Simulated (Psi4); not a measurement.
# C4H5N ((Z)-2-Butenenitrile): DSD-PBEP86/6-31G(d) (density fitting for correlation, spherical functions)

What is the energy change on altering one bond length of C4H5N ((Z)-2-Butenenitrile) at DSD-PBEP86/6-31G* (density fitting for correlation, spherical functions)? 

The results are computed with Psi4 1.11.

1 further run of the same task is left out (set aside as unsound or not needed). Runs told in other sessions of the task aren't counted.

### 1 The structure to begin with

C4H5N: 10 atoms, total charge 0, spin state singlet. SMILES: `C/C=C\C#N`. The coordinates come from a PBE0-D4/def2-TZVP relaxation.

Bond lengths: C1–C2 1.482 Å, C2–C3 1.335 Å, C3–C4 1.422 Å, C4–N5 1.153 Å, C1–H6 1.090 Å, C1–H7 1.094 Å, C1–H8 1.094 Å, C2–H9 1.087 Å, C3–H10 1.084 Å. Some angles: C1–C2–C3 125.9°, C2–C3–C4 122.8°, C3–C4–N5 179.4°, C1–C2–H9 117.0°, C3–C2–H9 117.1°, C2–C1–H6 112.1°, C2–C1–H7 110.3°, C2–C1–H8 110.3°, C2–C3–H10 121.1°, C4–C3–H10 116.1°.

### 2 A single-point energy at DSD-PBEP86/6-31G(d) (density fitting for correlation, spherical functions)

The input, c4h5n.xyz:

```xyz
10
C4H5N
C     -0.874350    -0.903410     0.329390
C      0.499540    -0.370780     0.490720
C      1.000340     0.703190    -0.123930
C      0.245920     1.488860    -1.037750
N     -0.355550     2.133460    -1.780250
H     -1.464900    -0.309790    -0.368830
H     -0.841030    -1.937140    -0.028320
H     -1.388710    -0.925420     1.295110
H      1.158350    -0.903380     1.171210
H      2.020400     1.024390     0.052650
```

The input, job.py:

```python
import psi4

psi4.set_memory(2200000000)
psi4.set_num_threads(1)
psi4.set_output_file('run.log', False)

with open('c4h5n.xyz') as f:
    atoms = ''.join(f.readlines()[2:])
molecule = psi4.geometry('0 1\n' + atoms + 'symmetry c1\nno_reorient\nno_com')

psi4.set_options({
    'basis': '6-31G*',
    'puream': True,
    'e_convergence': 1e-09,
    'd_convergence': 1e-08,
    'scf_type': 'pk',
    'dft_radial_points': 99,
    'dft_spherical_points': 590,
    'num_frozen_docc': 5,
})

e, wfn = psi4.energy('dsd-pbep86', molecule=molecule, return_wfn=True)
print('E =', round(e, 9))
```

Run with:

```
$ python job.py
```

run.log:

```text
[...]
  Running in c1 symmetry.
[...]
  Nuclear repulsion =  142.540530378907960
[...]
  Multiplicity = 1
[...]
  Nalpha       = 18
  Nbeta        = 18
[...]
    Number of basis functions: 80
[...]
   @RKS iter   1:  -209.20184077233316   -8.92995e-01   5.99589e-03 DIIS/ADIIS
[...]
   @RKS iter  13:  -209.33051123969378   -7.02016e-12   7.70731e-09 DIIS
[...]
    Orbital Energies [Eh]
    ---------------------
    Doubly Occupied:
       1A    -15.139953     2A    -10.910538     3A    -10.904948
       4A    -10.904211     5A    -10.871771     6A     -1.115854
       7A     -1.022406     8A     -0.902779     9A     -0.771858
      10A     -0.638782    11A     -0.609804    12A     -0.544360
      13A     -0.511020    14A     -0.500301    15A     -0.478772
      16A     -0.463487    17A     -0.420698    18A     -0.345399
[...]
  @RKS Final Energy:  -209.33051123969378
   => Energetics <=
    Nuclear Repulsion Energy =            142.5405303789079596
    One-Electron Energy =                -563.4241059915599408
    Two-Electron Energy =                 220.2185785954229118
    DFT Exchange-Correlation Energy =      -8.6655142224647275
    Empirical Dispersion Energy =           0.0000000000000000
    VV10 Nonlocal Energy =                  0.0000000000000000
    Total Energy =                       -209.3305112396937773
[...]
 Multipole Moments:
 ------------------------------------------------------------------------------------
     Multipole            Electronic (a.u.)      Nuclear  (a.u.)        Total (a.u.)
 ------------------------------------------------------------------------------------
 L = 1.  Multiply by 2.5417464519 to convert [e a0] to [Debye]
 Dipole X            :         -3.6548288            4.2026753            0.5478466
 Dipole Y            :        -34.0476331           32.8624129           -1.1852202
 Dipole Z            :         24.5465175          -23.4124784            1.1340392
 Magnitude           :                                                    1.7294299
[...]
```

On the terminal:

```text
E = -209.678701197
```

Wall time 24 s (1 thread of AMD EPYC 7R43 (Zen 3), shared host); peak memory 1.4 GiB.

### 3 The distorted shape, same level

The input, c4h5n.inp:

```
memory 2200 mb

molecule mol {
  C
  C 1 R2
  C 2 R3 1 A3
  C 3 R4 2 A4 1 D4
  N 4 R5 2 A5 3 D5
  H 1 R6 2 A6 3 D6
  H 1 R7 6 A7 2 D7
  H 1 R8 6 A8 7 D8
  H 2 R9 3 A9 4 D9
  H 3 R10 2 A10 9 D10

  R2 = 1.482328
  R3 = 1.334918
  A3 = 125.92165
  R4 = 2.1327
  A4 = 122.78212
  D4 = 0.00116
  R5 = 1.152641
  A5 = 159.18027
  D5 = 179.99961
  R6 = 1.09025
  A6 = 112.09218
  D6 = -0.03237
  R7 = 1.094379
  A7 = 108.75179
  D7 = -122.20939
  R8 = 1.094379
  A8 = 108.75359
  D8 = -115.57662
  R9 = 1.086628
  A9 = 117.07926
  D9 = 179.9989
  R10 = 1.083915
  A10 = 121.09438
  D10 = -0.00034
  units angstrom
  symmetry c1
  no_reorient
  no_com
}

set globals {
  basis                6-31G*
  puream               true
  e_convergence        1e-09
  d_convergence        1e-08
  scf_type             pk
  dft_radial_points    99
  dft_spherical_points 590
  num_frozen_docc      5
}

energy("dsd-pbep86")
```

Run with:

```
$ psi4 -i c4h5n.inp -o c4h5n.out -n 1
```

c4h5n.out:

```text
[...]
  Running in c1 symmetry.
[...]
  Nuclear repulsion =  130.496294969185243
[...]
  Multiplicity = 1
[...]
  Nalpha       = 18
  Nbeta        = 18
[...]
    Number of basis functions: 80
[...]
   @RKS iter   1:  -209.05500278249480   -1.34220e+00   6.75968e-03 ADIIS/DIIS
[...]
   @RKS iter  14:  -209.20903255457614   -1.25056e-12   5.74178e-09 DIIS
[...]
    Orbital Energies [Eh]
    ---------------------
    Doubly Occupied:
       1A    -15.125205     2A    -10.979344     3A    -10.926759
       4A    -10.907114     5A    -10.879852     6A     -1.091438
       7A     -1.023565     8A     -0.891011     9A     -0.717993
      10A     -0.637851    11A     -0.556300    12A     -0.550074
      13A     -0.518049    14A     -0.508589    15A     -0.436054
      16A     -0.417597    17A     -0.411908    18A     -0.379794
[...]
  @RKS Final Energy:  -209.20903255457614
   => Energetics <=
    Nuclear Repulsion Energy =            130.4962949691852430
    One-Electron Energy =                -539.3295790023483960
    Two-Electron Energy =                 208.2313407633321845
    DFT Exchange-Correlation Energy =      -8.6070892847451539
    Empirical Dispersion Energy =           0.0000000000000000
    VV10 Nonlocal Energy =                  0.0000000000000000
    Total Energy =                       -209.2090325545761402
[...]
 Multipole Moments:
 ------------------------------------------------------------------------------------
     Multipole            Electronic (a.u.)      Nuclear  (a.u.)        Total (a.u.)
 ------------------------------------------------------------------------------------
 L = 1.  Multiply by 2.5417464519 to convert [e a0] to [Debye]
 Dipole X            :          0.0001338           -0.0002171           -0.0000833
 Dipole Y            :         -5.1797333            7.5791542            2.3994209
 Dipole Z            :          2.2791585           -1.8564877            0.4226708
 Magnitude           :                                                    2.4363643
[...]
```

It took 29 s on 1 thread of AMD EPYC 7R43 (Zen 3), shared host; peak memory 1.3 GiB.

### 4 Outcome

At DSD-PBEP86/6-31G* (density fitting for correlation, spherical functions), 5 core orbitals frozen:

| quantity | value |
| --- | --- |
| first shape: total energy | -209.67870 Eh |
| first shape: HOMO energy (SCF part's orbitals) | -9.40 eV |
| first shape: LUMO energy (SCF part's orbitals) | 1.34 eV |
| first shape: HOMO–LUMO gap (SCF part's orbitals) | 10.74 eV |
| distorted shape: total energy | -209.56415 Eh |
| distorted shape: HOMO energy (SCF part's orbitals) | -10.33 eV |
| distorted shape: LUMO energy (SCF part's orbitals) | 0.46 eV |
| distorted shape: HOMO–LUMO gap (SCF part's orbitals) | 10.80 eV |
| energy change with the C3–C4 bond stretched from 1.422 to 2.133 Å | 3.117 eV |

With the C3–C4 bond stretched from 1.422 to 2.133 Å the energy rises by 3.12 eV (301 kJ/mol). The first shape isn't relaxed at this level, so the change isn't measured from a minimum.
